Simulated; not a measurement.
The gradient vanishes at this geometry of H3P (charge +1), reached from a start meant as [phosphine]+. On the way two P–H bonds broke and an H–H bond formed, so the structure is PH⁺ with an H₂ molecule bound side-on (point group C2v).

```xyz
4

P      0.5114    -0.3441     0.1103
H     -1.3503     0.4478    -0.1137
H      1.7246    -1.1604     0.3717
H     -0.8857     1.0567    -0.3683
```
Charge +1, spin multiplicity 4.

### Question
A frequency calculation with PBE/def2-TZVP, unrestricted follows. What does it show?

### Answer
Minimum. Harmonic wavenumbers (cm⁻¹): 264, 525, 586, 668, 1868, 3582. At this level the state lies 88.0 kcal/mol above the end found at multiplicity 2, the intact pyramidal phosphine cation (C3v). At this point <S²> = 3.75.
